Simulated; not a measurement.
# H2N2Si: relaxing the atoms, batch in weak fields and harmonic vibrations

Aim: for H2N2Si, 3 runs in a chain (relaxing the atoms, batch in weak fields and harmonic vibrations).

Method: DFT B3LYP, Gaussian basis aug-cc-pV(T+d)Z.

### Step 1. Starting point

Bond lengths: Si1–N2 1.586 Å, Si1–N3 1.586 Å, N2–H4 1.009 Å, N3–H5 1.009 Å. Angles: Si1–N2–H4 125.2°, N2–Si1–N3 159.5°, Si1–N3–H5 125.2°.

As a file:

```xyz
5

Si    0.1734    0.2128   -0.0067
N     0.0033   -0.0355    1.5502
N    -0.0216    0.0309   -1.5699
H     0.7459    0.0144    2.2316
H    -0.0838    0.7831   -2.2395
```

### Step 2. Relaxing the atoms: H2N2Si

Contents of input.yaml:

```yaml
relax:
  f_tol: 0.001
  max_steps: 200
crystal:
  periodic: [false, false, false]
  atoms:
    - { symbol: Si, position_ang: [0.173414, 0.212844, -0.006717] }
    - { symbol: "N", position_ang: [0.003339, -0.035528, 1.550184] }
    - { symbol: "N", position_ang: [-0.02156, 0.030888, -1.569873] }
    - { symbol: H, position_ang: [0.745854, 0.014415, 2.231558] }
    - { symbol: H, position_ang: [-0.083804, 0.783084, -2.239522] }
basis:
  gaussian: { orbitals: "aug-cc-pV(T+d)Z.json" }
hamiltonian:
  xc: { name: B3LYP }
```

Command:

```bash
$ dft run input.yaml --threads 8 --pin off --max-ram 16384MiB --backend cpu --events-out ev --progress --plain --runs-dir out
```

The program printed (excerpt; [...] marks lines left out):

```text
Warning: RAYON_NUM_THREADS=8 ignored (pool sized by the plan → 8); use --threads N
[...]
Functional definition: B3LYP
[...]
927 factors; their error is unknown
[...]
mean field -10890.64333619 eV, -400.2237606618 hartree, gradient 3.1e-5 eV, S^2 0.000000; 0 other end points of the search recorded, 0 dependent functions left out
[...]
reference -10890.64357618 eV, -400.2237694813 hartree; 15, 15 occupied and 178, 178 virtual orbitals, 927 factors
relax step   1: F+E_penalty+E_count = -10890.64333619 eV  Δ(F+E_penalty+E_count) = +0.000e0 eV  max|allowed force component| = 3.454e-1 eV/Å  Δτ_max = 0.0000 Å  (32 SCF iters, accepted)
[...]
relax step   7: F+E_penalty+E_count = -10890.65077750 eV  Δ(F+E_penalty+E_count) = -8.465e-6 eV  max|allowed force component| = 2.028e-3 eV/Å  Δτ_max = 0.0017 Å  (37 SCF iters, accepted)
[...]
relax step   8: F+E_penalty+E_count = -10890.65077778 eV  Δ(F+E_penalty+E_count) = -2.718e-7 eV  max|allowed force component| = 2.938e-4 eV/Å  Δτ_max = 0.0005 Å  (25 SCF iters, accepted)
927 factors; their error is unknown
mean field -10890.65077778 eV, -400.2240341351 hartree, gradient 4.4e-5 eV, S^2 0.000000; 1 other end points of the search recorded, 0 dependent functions left out
[...]
reference -10890.65101756 eV, -400.2240429471 hartree; 15, 15 occupied and 178, 178 virtual orbitals, 927 factors
Total energy: -10890.65101756 eV, -400.2240429471 hartree
Atom 0 at     0.171879     0.211096    -0.006728 Å, force    -0.000203    -0.000294     0.000016 eV/Å
Atom 1 at     0.029788    -0.046836     1.538097 Å, force     0.000138     0.000150     0.000069 eV/Å
Atom 2 at    -0.037178     0.054962    -1.557572 Å, force     0.000111     0.000188    -0.000095 eV/Å
Atom 3 at     0.731112     0.017108     2.257164 Å, force    -0.000034    -0.000004    -0.000021 eV/Å
Atom 4 at    -0.078358     0.769373    -2.265332 Å, force    -0.000012    -0.000040     0.000031 eV/Å
Dipole moment:     0.282658     0.333286     0.004841 e Å
```

It took 4.9 s on 8 threads of Intel Xeon 6975P-C (Granite Rapids), shared host; peak memory 0.41 GiB.

Step by step:

| step | E - E(step 1) (eV) | largest force component (eV/Å) |
| --- | --- | --- |
| 1 | 0.0000 | 0.3454 |
| 2 | -0.0026 | 0.1948 |
| 3 | -0.0048 | 0.0909 |
| 4 | -0.0058 | 0.0699 |
| 5 | -0.0073 | 0.0587 |
| 6 | -0.0074 | 0.0057 |
| 7 | -0.0074 | 0.0020 |
| 8 | -0.0074 | 0.0003 |

Step 1 is the start.

Before: Bond lengths: Si1–N2 1.586 Å, Si1–N3 1.586 Å, N2–H4 1.009 Å, N3–H5 1.009 Å. Angles: Si1–N2–H4 125.2°, N2–Si1–N3 159.5°, Si1–N3–H5 125.2°.

After: Bond lengths: Si1–N2 1.573 Å, Si1–N3 1.573 Å, N2–H4 1.006 Å, N3–H5 1.006 Å. Angles: Si1–N2–H4 128.9°, N2–Si1–N3 160.1°, Si1–N3–H5 128.9°.

### Step 3. Batch in weak fields

It takes the final geometry of step 2.

Contents of input.yaml:

```yaml
hamiltonian:
  xc: { name: B3LYP }
batch:
  members: [f0p.yaml, f0m.yaml, f1p.yaml, f1m.yaml, f2p.yaml, f2m.yaml]
output:
  forces: true
scf:
  lower_state_search: "off"
# f0m.yaml, one of 6 members:
crystal:
  periodic: [false, false, false]
  atoms:
    - { symbol: Si, position_ang: [0.17187903, 0.21109583, -0.00672766] }
    - { symbol: "N", position_ang: [0.02978813, -0.04683635, 1.53809687] }
    - { symbol: "N", position_ang: [-0.03717846, 0.05496236, -1.55757187] }
    - { symbol: H, position_ang: [0.73111181, 0.01710815, 2.25716424] }
    - { symbol: H, position_ang: [-0.07835751, 0.769373, -2.26533159] }
basis:
  gaussian:
    orbitals: "aug-cc-pV(T+d)Z.json"
    point_charges:
      - { charge: 2.500062, position_ang: [60.163449, 0.201141, -0.006874] }
      - { charge: -2.500062, position_ang: [-59.836551, 0.201141, -0.006874] }
```

The program printed (excerpt; [...] marks lines left out):

```text
Warning: RAYON_NUM_THREADS=8 ignored (pool sized by the plan → 8); use --threads N
[...]
[... 1 set-up line as earlier in the session ...]
[...]
Member 4: Total energy: -10890.65124299 eV, -400.2240512312 hartree
Member 4: Atom 0 at     0.171879     0.211096    -0.006728 Å, force     0.001863    -0.002232     0.028924 eV/Å
Member 4: Atom 1 at     0.029788    -0.046836     1.538097 Å, force     0.000649     0.002200    -0.021008 eV/Å
Member 4: Atom 2 at    -0.037178     0.054962    -1.557572 Å, force    -0.001717    -0.000534    -0.021279 eV/Å
Member 4: Atom 3 at     0.731112     0.017108     2.257164 Å, force    -0.000372     0.000340     0.006675 eV/Å
Member 4: Atom 4 at    -0.078358     0.769373    -2.265332 Å, force    -0.000433     0.000233     0.006685 eV/Å
Member 4: Dipole moment:     0.282761     0.333121     0.017640 e Å
[...]
Member 1: Atom 4 at    -0.078358     0.769373    -2.265332 Å, force    -0.004855    -0.000035    -0.000396 eV/Å
Member 1: Dipole moment:     0.275103     0.333231     0.004737 e Å
Member 1: Checks for a lower state left out: stability, starts, cluster_reference, orbital_swaps, neighbouring_geometries, increment
Member 0: Total energy: -10890.65673713 eV, -400.2242531371 hartree
Member 0: Atom 0 at     0.171879     0.211096    -0.006728 Å, force     0.013196    -0.000739     0.002403 eV/Å
Member 0: Atom 1 at     0.029788    -0.046836     1.538097 Å, force    -0.009916     0.000973    -0.002686 eV/Å
Member 0: Atom 2 at    -0.037178     0.054962    -1.557572 Å, force    -0.011681     0.000040     0.000405 eV/Å
Member 0: Atom 3 at     0.731112     0.017108     2.257164 Å, force     0.003572    -0.000235    -0.000581 eV/Å
Member 0: Atom 4 at    -0.078358     0.769373    -2.265332 Å, force     0.004831    -0.000037     0.000449 eV/Å
Member 0: Dipole moment:     0.290210     0.333341     0.004945 e Å
Member 0: Checks for a lower state left out: stability, starts, cluster_reference, orbital_swaps, neighbouring_geometries, increment
```

Wall time 2.6 s (8 threads of Intel Xeon 6975P-C (Granite Rapids), shared host); peak memory 1.8 GiB.

### Step 4. Harmonic vibrations

It takes the final geometry of step 3.

Contents of input.yaml:

```yaml
crystal:
  periodic: [false, false, false]
  atoms:
    - { symbol: Si, position_ang: [0.17187903, 0.21109583, -0.00672766] }
    - { symbol: "N", position_ang: [0.02978813, -0.04683635, 1.53809687] }
    - { symbol: "N", position_ang: [-0.03717846, 0.05496236, -1.55757187] }
    - { symbol: H, position_ang: [0.73111181, 0.01710815, 2.25716424] }
    - { symbol: H, position_ang: [-0.07835751, 0.769373, -2.26533159] }
basis:
  gaussian: { orbitals: "aug-cc-pV(T+d)Z.json" }
hamiltonian:
  xc: { name: B3LYP }
phonons: {}
```

Command:

```bash
$ dft run input.yaml --threads 8 --pin off --max-ram 16384MiB --backend cpu --events-out ev --progress --plain --runs-dir out
```

The program printed (excerpt; [...] marks lines left out):

```text
Warning: RAYON_NUM_THREADS=8 ignored (pool sized by the plan → 8); use --threads N
[...]
[... 1 set-up line as earlier in the session ...]
[...]
927 factors; their error is unknown
[...]
mean field -10890.65077760 eV, -400.2240341288 hartree, gradient 5.2e-5 eV, S^2 0.000000; 0 other end points of the search recorded, 0 dependent functions left out
[...]
reference -10890.65101739 eV, -400.2240429407 hartree; 15, 15 occupied and 178, 178 virtual orbitals, 927 factors
[...]
927 factors; their error is unknown
mean field -10890.65076407 eV, -400.2240336312 hartree, gradient 1.8e-6 eV, S^2 0.000000; 0 other end points of the search recorded, 0 dependent functions left out
[...]
reference -10890.65100388 eV, -400.2240424443 hartree; 15, 15 occupied and 178, 178 virtual orbitals, 927 factors
[...]
927 factors; their error is unknown
[...]
927 factors; their error is unknown
mean field -10890.65070048 eV, -400.2240312946 hartree, gradient 2.8e-6 eV, S^2 0.000000; 0 other end points of the search recorded, 0 dependent functions left out
[...]
reference -10890.65094030 eV, -400.2240401076 hartree; 15, 15 occupied and 178, 178 virtual orbitals, 927 factors
Total energy: -10890.65101739 eV, -400.2240429407 hartree
Atom 0 at     0.171879     0.211096    -0.006728 Å, force    -0.000205    -0.000295     0.000016 eV/Å
Atom 1 at     0.029788    -0.046836     1.538097 Å, force     0.000141     0.000149     0.000069 eV/Å
Atom 2 at    -0.037178     0.054962    -1.557572 Å, force     0.000110     0.000191    -0.000095 eV/Å
Atom 3 at     0.731112     0.017108     2.257164 Å, force    -0.000036    -0.000003    -0.000022 eV/Å
Atom 4 at    -0.078358     0.769373    -2.265332 Å, force    -0.000011    -0.000041     0.000033 eV/Å
Dipole moment:     0.282658     0.333287     0.004841 e Å
Vibrations: 205.23 328.79 381.25 465.59 545.15 969.46 1345.95 3658.20 3658.87 cm⁻¹, zero-point energy 0.716535 eV
```

Wall time 12 s (8 threads of Intel Xeon 6975P-C (Granite Rapids), shared host); peak memory 0.42 GiB.

Harmonic frequencies from the force constants, rigid motions projected out (i: imaginary):

| mode | cm⁻¹ | IR (km/mol) |
| --- | --- | --- |
| 1 | 205 | 42.6 |
| 2 | 329 | 22.2 |
| 3 | 381 | 16.9 |
| 4 | 466 | 187.7 |
| 5 | 545 | 62.8 |
| 6 | 970 | 6.4 |
| 7 | 1347 | 103.2 |
| 8 | 3659 | 176.1 |
| 9 | 3659 | 11.9 |

### Step 5. The runs side by side

```
step  energy above the lowest (eV)  charge  2S+1 typed  ⟨S²⟩  dipole (D)   time
   2                         0.000       0           1  0.00        2.10  4.9 s
   4                         0.000       0           1  0.00        2.10   12 s
```

```
                     quantity             value
 mean polarisability (step 3)           6.70 Å³
harmonic frequencies (step 4)  205 to 3659 cm⁻¹
   zero-point energy (step 4)          0.717 eV
```

In words: In step 4 all modes are real: a minimum.
